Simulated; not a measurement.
Input file:

```yaml
crystal:
  periodic: [false, false, false]
  atoms:
    - {symbol: Al, position_ang: [0.000000, 0.000000, 0.000000]}
    - {symbol: Al, position_ang: [0.000000, 0.000000, 2.546200]}
basis:
  gaussian: {orbitals: def2-SVPD, fitting: {mean_field: def2-universal-jkfit}}
correlation: {method: fic_mrcisd_q, electrons: valence, active_space: {window: {electrons: 6, orbitals: 6}}}
scf: {lower_state_search: light}
magnetization: {spin_polarized: true, initial_magnetization: 4}
```

```sh
$ dft run in.yaml --threads 1 --pin off --events-out ev --progress --plain --max-ram 2393MiB
```

**Question.** What does the program do with this input?

**Answer.** Refused. The input was made wrong on purpose (active space on unrestricted orbitals), so the run isn't a sound calculation of what was asked.
```
Error: invalid value for `correlation.active_space`: it starts from restricted Hartree–Fock orbitals; set hamiltonian.xc: hf without magnetization.spin_polarized
```

Time and hardware: the run behind this (2 atoms in its input) lasted 0.03 s of wall time on one thread of AMD EPYC 7R43. The host was shared with other jobs. The program was a development build.
